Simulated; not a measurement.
Two isomers of C3H6N2: A = `NC1=NCC1`, B = `CC1N=C1N`.

Computed with an electronic-structure code on PBE0-D4/def2-TZVP structures; ΔE is electronic, products minus reactants. CCSD(T)/CBS is the MP2 limit (def2-TZVPP, def2-QZVPP) plus CCSD(T) − MP2 in def2-TZVPP, frozen cores. DFT in def2-TZVPP. B3LYP here is the variant with VWN-RPA as its local correlation; programs differ in this. One conformer a species, not always the lowest.

A:

Z-matrix (Å, degrees):
```
C
C 1 1.548
C 1 1.964 2 48.6
N 1 1.483 2 89.6 3 -0.2
H 1 1.093 2 115.5 3 -115.9
H 1 1.093 2 115.0 3 115.4
H 2 1.092 1 116.4 3 -114.2
H 2 1.092 1 116.2 3 114.5
N 3 1.358 2 131.0 1 -176.4
H 9 1.008 3 116.0 2 -169.8
H 9 1.004 3 117.7 2 -26.7
```

B:

Z-matrix (Å, degrees):
```
C
C 1 1.502
H 1 1.093 2 110.5
H 1 1.094 2 111.4 3 119.5
H 1 1.092 2 110.8 3 -119.7
N 2 1.529 1 118.9 3 81.5
C 2 1.432 1 123.1 3 140.6
H 2 1.092 1 115.0 3 -60.5
N 7 1.336 2 148.9 1 79.4
H 9 1.003 7 119.5 2 -12.7
H 9 1.006 7 119.1 2 -171.0
```

Problem. Which is lower in electronic energy at CCSD(T)/CBS, and by how much? (Estimate.)

Solution. The calculation gave: A, by 54.8 kJ/mol.

Problem. Give E(B) − E(A) in kJ/mol with PBE0-D4, PBE-D4, B3LYP-D4, B2PLYP, HF/def2-TZVPP, MP2/def2-TZVPP, r2SCAN-D4. (Best estimate.)

Solution. The calculation gave: PBE0-D4 52.9, PBE-D4 47.2, B3LYP-D4 47.8, B2PLYP 47.8, HF/def2-TZVPP 56.3, MP2/def2-TZVPP 48.9, r2SCAN-D4 45.9. None reverses the order clearly.

Largest T1 diagnostic: 0.012.

From PBE to PBE0 (25 % exact exchange), in def2-TZVPP and without D4, E(B) − E(A) moves by +6.0 kJ/mol.

Wall-clock times of runs on species here (11 atoms): PBE0-D4/def2-TZVPP single point (2 runs), 1.3 to 3.4 s each; r2SCAN-D4/def2-TZVPP single point (2 runs), 2.1 to 5.5 s each; PBE0-D4/def2-TZVP relaxation (2 runs), 11 to 37 s each; PBE0-D4/def2-TZVP vibrational analysis, 94 s. They ran on 4 threads of Intel Xeon 6975P-C or Intel Xeon Platinum 8259CL (where recorded). Some hosts were shared with other jobs. The program was a development build.
